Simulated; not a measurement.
A run for the program: R-B3LYP/def2-TZVPPD on C2H2 (SMILES C#C) with ghost functions, monomers drawn apart or pushed together. Files ending in .json are basis or fitting sets from the Basis Set Exchange.

Input:
```yaml
crystal:
  periodic: [false, false, false]
  atoms:
    - {symbol: C, position_ang: [-0.26252919, 0.02714186, 5.19312398]}
    - {symbol: C, position_ang: [-0.34750923, 0.03568799, 6.38758153]}
    - {symbol: H, position_ang: [-0.18715791, 0.01941490, 4.13060920]}
    - {symbol: H, position_ang: [-0.42284709, 0.04296320, 7.44745204]}
basis:
  gaussian:
    orbitals: def2-TZVPPD.json
    ghost_atoms:
      - {symbol: C, position_ang: [0.73750248, -0.13074485, -0.66725467]}
      - {symbol: C, position_ang: [-0.43466452, 0.09780457, -0.75002764]}
      - {symbol: H, position_ang: [1.77855594, -0.33368749, -0.59542961]}
      - {symbol: H, position_ang: [-1.47549234, 0.30065028, -0.82532973]}
hamiltonian:
  xc: {name: B3LYP}
scf: {lower_state_search: off}
```

Program output:

```
WARN dft: RAYON_NUM_THREADS=1 ignored (pool sized by the plan → 1); use --threads N
Functional definition: B3LYP
these checks for a lower state are left out or cut short: stability, starts, cluster_reference, orbital_swaps, neighbouring_geometries, increment
integrals: 0.07 GiB planned
882 factors; their error is unknown
mean field: 0.73 GiB planned
mean field evaluation 1: about -2100.4821 eV, gradient 4.4e1 eV
mean field evaluation 2: about -2099.2981 eV, gradient 4.8e1 eV
mean field evaluation 4: about -2105.2322 eV, gradient 3.6e-1 eV
mean field evaluation 8: about -2105.2292 eV, gradient 2.9e-2 eV
mean field -2105.22924944 eV, -77.3657479414 hartree, gradient 2.6e-6 eV, S^2 0.000000; 0 other end points of the search recorded, 0 dependent functions left out
reference -2105.22943822 eV, -77.3657548787 hartree; 7, 7 occupied and 209, 209 virtual orbitals, 882 factors
Total energy: -2105.22943822 eV, -77.3657548787 hartree
Checks for a lower state left out: stability, starts, cluster_reference, orbital_swaps, neighbouring_geometries, increment
```

The calculation finished and met its thresholds.

Cost: about 1.1 core-seconds (a rough figure).
